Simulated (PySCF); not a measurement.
Isomers of C5H8O.

All values: PBE0/pcSseg-1 (PySCF) at GFN2-xTB geometries, gas phase, one conformer each.

(1) Rank by the lowest IAO charge on any atom, lowest value first.
A. `[CH2:1]=[CH:2]/[CH:3]=[CH:4]/[O:5][CH3:6]` with C1–C2–C3–C4 180°, C3–C4–O5–C6 0°
B. `[CH3:1]/[CH:2]=[CH:3]/[C:4]([CH3:5])=[O:6]` with C2–C3–C4–C5 -179°
C. `[CH3:1][CH2:2]/[CH:3]=[CH:4]\[CH:5]=[O:6]` with C1–C2–C3–C4 -178°, C3–C4–C5–O6 -1°
D. `[OH:1][CH2:2][CH2:3][C:4]1=[CH:5][CH2:6]1` with H–O1–C2–C3 55°, O1–C2–C3–C4 -68°, C2–C3–C4–C5 110°

(2) Rank by the highest Hirshfeld charge on any atom, lowest value first.
A. `[OH:1][CH2:2][CH2:3][C:4]1=[CH:5][CH2:6]1` with H–O1–C2–C3 55°, O1–C2–C3–C4 -68°, C2–C3–C4–C5 110°
B. `[CH3:1][O:2][C:3]1([CH3:4])[CH:5]=[CH:6]1` with C1–O2–C3–C4 179°
C. `[CH:1]#[C:2][C:3]([CH3:4])([CH3:5])[OH:6]` with C2–C3–O6–H 57° (2-methyl-3-butyn-2-ol)
D. `[CH3:1][CH2:2]/[CH:3]=[CH:4]\[CH:5]=[O:6]` with C1–C2–C3–C4 -178°, C3–C4–C5–O6 -1°
E. `[CH2:1]=[C:2]([CH3:3])[CH2:4][CH:5]=[O:6]` with C1–C2–C4–C5 -98°, C2–C4–C5–O6 -103°
F. `[CH2:1]=[CH:2]/[CH:3]=[CH:4]/[O:5][CH3:6]` with C1–C2–C3–C4 180°, C3–C4–O5–C6 0°

(3) Rank by the highest IAO charge on any atom, lowest value first.
A. `[O:1]=[C:2]1[CH2:3][CH2:4][CH2:5][CH2:6]1` with O1–C2–C3–C4 168°, C2–C3–C4–C5 31°, C3–C4–C5–C6 -38°, C4–C5–C6–C2 31°
B. `[CH2:1]=[CH:2]/[CH:3]=[CH:4]/[O:5][CH3:6]` with C1–C2–C3–C4 180°, C3–C4–O5–C6 0°
C. `[CH2:1]=[C:2]([CH3:3])[CH2:4][CH:5]=[O:6]` with C1–C2–C4–C5 -98°, C2–C4–C5–O6 -103°
D. `[OH:1][CH2:2][CH2:3][C:4]1=[CH:5][CH2:6]1` with H–O1–C2–C3 55°, O1–C2–C3–C4 -68°, C2–C3–C4–C5 110°
E. `[CH2:1]=[CH:2][C:3](=[O:4])[CH2:5][CH3:6]` with C1–C2–C3–O4 4°, C2–C3–C5–C6 -179°
F. `[CH3:1][CH2:2]/[CH:3]=[CH:4]\[CH:5]=[O:6]` with C1–C2–C3–C4 -178°, C3–C4–C5–O6 -1°

Results:

(1) D (-0.547 e), B (-0.478 e), C (-0.421 e), A (-0.341 e).

(2) F (+0.056 e), B (+0.071 e), D (+0.113 e), E (+0.138 e), A (+0.151 e), C (+0.162 e).

(3) B (+0.165 e), F (+0.237 e), C (+0.275 e), D (+0.346 e), E (+0.374 e), A (+0.394 e).

All values together:

```
       SMILES  μ (D)  HOMO (eV)  LUMO (eV)  lowest IAO charge (e)  highest IAO charge (e)  lowest Hirshfeld charge (e)  highest Hirshfeld charge (e)
O[C@H]1C=CCC1   1.49      -7.24       0.40             -0.551 (O)              +0.345 (H)                   -0.233 (O)                    +0.161 (H)
   C=C/C=C/OC   1.24      -6.06      -0.25             -0.341 (C)              +0.165 (H)                   -0.118 (C)                    +0.056 (H)
   C=C(C)CC=O   2.40      -7.21      -0.92             -0.429 (C)              +0.275 (C)                   -0.223 (O)                    +0.138 (C)
    OCCC1=CC1   1.25      -7.11       0.10             -0.547 (O)              +0.346 (H)                   -0.234 (O)                    +0.151 (H)
  CC(=O)C1CC1   2.93      -7.21      -0.30             -0.477 (C)              +0.394 (C)                   -0.241 (O)                    +0.169 (C)
  C#CC(C)(C)O   1.36      -7.83       0.90             -0.542 (O)              +0.352 (H)                   -0.216 (O)                    +0.162 (H)
 C/C=C/C(C)=O   3.12      -7.13      -1.35             -0.478 (C)              +0.379 (C)                   -0.246 (O)                    +0.154 (C)
   C=CC(=O)CC   2.67      -7.33      -1.58             -0.421 (O)              +0.374 (C)                   -0.224 (O)                    +0.160 (C)
  COC1(C)C=C1   1.61      -6.74      -0.11             -0.435 (C)              +0.226 (C)                   -0.153 (O)                  +0.071 (C/H)
    O=C1CCCC1   3.06      -7.01      -0.45             -0.410 (O)              +0.394 (C)                   -0.249 (O)                    +0.171 (C)
   CC/C=C\C=O   2.53      -7.26      -1.79             -0.421 (C)              +0.237 (C)                   -0.216 (O)                    +0.113 (C)
```

Conformers: `[OH:1][C@H:2]1[CH:3]=[CH:4][CH2:5][CH2:6]1` with H–O1–C2–C3 56°, O1–C2–C3–C4 127°, C3–C4–C5–C6 -9°, C4–C5–C6–C2 14°, O1–C2–C6–C5 -135°; `[CH2:1]=[CH:2]/[CH:3]=[CH:4]/[O:5][CH3:6]` with C1–C2–C3–C4 180°, C3–C4–O5–C6 0°; `[CH2:1]=[C:2]([CH3:3])[CH2:4][CH:5]=[O:6]` with C1–C2–C4–C5 -98°, C2–C4–C5–O6 -103°; `[OH:1][CH2:2][CH2:3][C:4]1=[CH:5][CH2:6]1` with H–O1–C2–C3 55°, O1–C2–C3–C4 -68°, C2–C3–C4–C5 110°; `[CH3:1][C:2](=[O:3])[CH:4]1[CH2:5][CH2:6]1` with C1–C2–C4–C5 -146°; `[CH:1]#[C:2][C:3]([CH3:4])([CH3:5])[OH:6]` with C2–C3–O6–H 57°; `[CH3:1]/[CH:2]=[CH:3]/[C:4]([CH3:5])=[O:6]` with C2–C3–C4–C5 -179°; `[CH2:1]=[CH:2][C:3](=[O:4])[CH2:5][CH3:6]` with C1–C2–C3–O4 4°, C2–C3–C5–C6 -179°; `[CH3:1][O:2][C:3]1([CH3:4])[CH:5]=[CH:6]1` with C1–O2–C3–C4 179°; `[O:1]=[C:2]1[CH2:3][CH2:4][CH2:5][CH2:6]1` with O1–C2–C3–C4 168°, C2–C3–C4–C5 31°, C3–C4–C5–C6 -38°, C4–C5–C6–C2 31°; `[CH3:1][CH2:2]/[CH:3]=[CH:4]\[CH:5]=[O:6]` with C1–C2–C3–C4 -178°, C3–C4–C5–O6 -1°.

Time and hardware: 11 timed runs behind this (PBE0/pcSseg-1 NMR shielding; inputs of 14 atoms) needed 12 to 23 s of wall time each (median 14 s), on one thread of AMD EPYC 7R43 or Arm Neoverse V1 (where recorded). Some hosts were shared with other jobs.
